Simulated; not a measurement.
# Yttrium, hcp: B3LYP at the BLYP geometry

Aim: see what exact exchange does to the levels, and what it costs. Spin polarisation is left out. The cell comes from an earlier BLYP relaxation. Exact exchange is dear, so the k-mesh is coarse, and BLYP is run on the same mesh for comparison.

Program: an electronic-structure code. Level of theory: DFT, plane waves (420 eV) with PBE-made PAW files, scalar-relativistic; functionals as named at each step. These are calculated values, not measurements.

### 1 Starting point

Symmetry: P6_3/mmc, No. 194, hexagonal system. The conventional cell has a = 3.685 Å, b = 3.685 Å, c = 5.748 Å, α = 90.00°, β = 90.00°, γ = 120.00°. Around Y (site symmetry -6m2) lie 12 Y at 3.58 to 3.69 Å.

As a file:

```cif
data_structure
_symmetry_space_group_name_H-M 'P 1'
_symmetry_Int_Tables_number 1
_cell_length_a 3.6853
_cell_length_b 3.6853
_cell_length_c 5.7482
_cell_angle_alpha 90.000
_cell_angle_beta 90.000
_cell_angle_gamma 120.000
_cell_volume 67.61
loop_
_atom_site_label
_atom_site_type_symbol
_atom_site_fract_x
_atom_site_fract_y
_atom_site_fract_z
_atom_site_occupancy
Y1 Y 0.33333 0.66667 0.25000 1
Y2 Y 0.66667 0.33333 0.75000 1
```

### 2 BLYP on the coarse mesh

The run with BLYP.

Contents of input.yaml:

```yaml
crystal:
  lattice:
    - [3.6853108016, 0.0, 0.0]
    - [-1.8426554008, 3.191572775, 0.0]
    - [0.0, 0.0, 5.7481835402]
  atoms:
    - { symbol: "Y", position: [0.3333333333, 0.6666666667, 0.25] }
    - { symbol: "Y", position: [0.6666666667, 0.3333333333, 0.75] }
hamiltonian:
  xc: blyp
  pseudopotentials:
    kind: paw
    paw:
      "Y": "pseudopotentials/Y.paw"
basis:
  ecutwfc: 420
  fft_grid_basis: typed
kpoints:
  mp_grid: { grid: [5, 5, 3], shift: [0, 0, 0] }
magnetization:
  spin_polarized: false
scf:
  occupations: { method: fermi_dirac, width: 0.1 }
```

What it wrote, cut to the lines that bear on the results:

```text
Warning: RAYON_NUM_THREADS=4 ignored (pool sized by the plan → 4); use --threads N
[...]
Pseudopotentials: kind: paw
Pseudopotential: Y, paw, valence charge 11, recommended cutoff 420 eV (normal), <dir>
Functional definition: BLYP
[...]
Crystal: 2 atoms, lattice volume = 67.610 Å³
Basis set: ecut = 420 eV, 1339 PW (Γ), exchange–correlation on 50×50×80 points (8 copies of the dense FFT grid, shifted against one another)
Bands: 15, of which v1, the nominal top of the filled ones, is band 11 counted from 1 (10 counted from 0)
Symmetry: 24 space group operations
Space group: P63/mmc (ITA 194), of the structure as read, at distance tolerance 4.1e-5 Å
k-points: 10 of 75
[...]
SCF iter   1: F=—  HF=-7722.405110 eV  |F-HF|=—  |Δ(HF+E_count)|=         —  Δρ=4.31e-3  dr2=1.54e-2  ethr=1.77e-3  ⟨swp⟩=4.4  Hψ=660  notcnv=0
[...]
SCF iter   6: F=-7722.402798 eV  HF=-7722.402797 eV  |F-HF|=6.92e-8  |Δ(HF+E_count)|=   2.03e-8  Δρ=9.67e-6  dr2=7.34e-8  ethr=4.55e-10  ⟨swp⟩=1.7  Hψ=449  notcnv=0
[...]
SCF converged after 6 iterations
Free energy (F): -7722.402798 eV
[...]
E sigma→0 (E₀):  -7722.327703 eV
Entropy (-TS):   -0.150188 eV (-75.094 meV/atom)
Fermi energy:    9.472667 eV
[...]
```

It took 0.29 s on 4 threads of an x86-64 CPU, shared host; peak memory 0.33 GiB.

### 3 B3LYP, coarse mesh

The run with B3LYP.

Changes to input.yaml since step 2:

```diff
@@ -9,3 +9,3 @@
 hamiltonian:
-  xc: blyp
+  xc: b3lyp
   pseudopotentials:
```

What it wrote, cut to the lines that bear on the results:

```text
Warning: RAYON_NUM_THREADS=4 ignored (pool sized by the plan → 4); use --threads N
[...]
Pseudopotentials: kind: paw
Pseudopotential: Y, paw, valence charge 11, recommended cutoff 420 eV (normal), <dir>
Functional definition: B3LYP
[...]
Crystal: 2 atoms, lattice volume = 67.610 Å³
Basis set: ecut = 420 eV, 1339 PW (Γ), exchange–correlation on 50×50×80 points (8 copies of the dense FFT grid, shifted against one another)
Bands: 15, of which v1, the nominal top of the filled ones, is band 11 counted from 1 (10 counted from 0)
Symmetry: 24 space group operations
Space group: P63/mmc (ITA 194), of the structure as read, at distance tolerance 4.1e-5 Å
k-points: 10 of 75
[...]
SCF iter   1: F=—  HF=-7716.009169 eV  |F-HF|=—  |Δ(HF+E_count)|=         —  Δρ=4.13e-3  dr2=1.43e-2  ethr=1.77e-3  ⟨swp⟩=5.1  Hψ=600  notcnv=0
[...]
Frozen-core exchange: fock
[...]
hybrid outer 1: dexx = +2.378e-2 eV, tail = 1.64e-2 eV
[...]
hybrid outer 3: dexx = +9.109e-3 eV, tail = 8.90e-7 eV, Δε = 2.11e-1 eV (about 4.98e-3 eV left of the loop's levels)
hybrid SCF converged: 3 outer / 19 inner (+7 warm-up), last move |dexx| = 9.11e-3 eV, tail = 8.90e-7 eV
Stability not checked: this state was not tested for a lower state beside it, because the functional holds exact exchange (a hybrid, or Hartree-Fock), whose exchange loop this test does not read (fock_operator; see scf.lower_state_search)
Free energy (F): -7720.158431 eV
Frozen-core exchange: fock
[...]
E sigma→0 (E₀):  -7720.127891 eV
Entropy (-TS):   -0.061079 eV (-30.539 meV/atom)
Fermi energy:    9.227383 eV
[...]
--- Band table (eV; the first three rows and the last of 10) ---
  k-point 0: bands = ["-36.5574", "-36.4845", "-15.7505", "-15.2646", "-15.2646", "-15.1784", "-15.1784", "-15.1548", "3.7058", "7.0316", "10.4831", "11.7225", "11.7225"]
[...]
  guard bands above this table: 2 of the run's 15 bands. The solve was not asked for them (output.publish_guard_bands: true or output.eigenvalues: true publishes all)
```

Wall time 3.5 s (4 threads of an x86-64 CPU, shared host); peak memory 1 GiB.

### 4 Side by side

| functional | gap on the mesh | Fermi energy (eV) | SCF cycles | exchange loops | CPU time |
| --- | --- | --- | --- | --- | --- |
| BLYP | none (levels filled in part) | 9.473 | 6 | - | 0.55 s |
| B3LYP | none (levels filled in part) | 9.227 | 26 | 3 | 11 s |

### 5 What came out

| quantity | value |
| --- | --- |
| BLYP: gap | none (levels filled in part) |
| B3LYP: gap | none (levels filled in part) |
| B3LYP: SCF cycles, exchange loops | 26, 3 |
| B3LYP: CPU time over that of BLYP | 19 |

**Reading.** Neither BLYP nor B3LYP shows a clean gap on this mesh. B3LYP cost 19 times the CPU time of BLYP. The exchange operator of B3LYP was renewed in 3 outer loops. The total energies in the logs cannot be compared from one functional to another.
